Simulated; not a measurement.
# Rock-salt KF: smallest direct gap on the k points sampled by level of theory

No measured value is used here.

```tsv
level (code)	value (eV)
LDA	5.81
PBE	6.18
r²SCAN	6.83
r²SCAN0	9.34
Hartree–Fock	17.50
G0W0@PBE0	11.38
G0W0@PBEsol	10.17
```

Computed values are for a static lattice.  G0W0@PBE0: GW on a hybrid start was not checked against another program. G0W0@PBEsol: a quasiparticle level at a band edge is in doubt. Values are at the measured cell. Cutoffs and k meshes differ between the levels. The program's density-functional and Hartree–Fock values are scalar-relativistic unless marked +SOC, with PAW data made under PBE.

The program is an electronic-structure code.
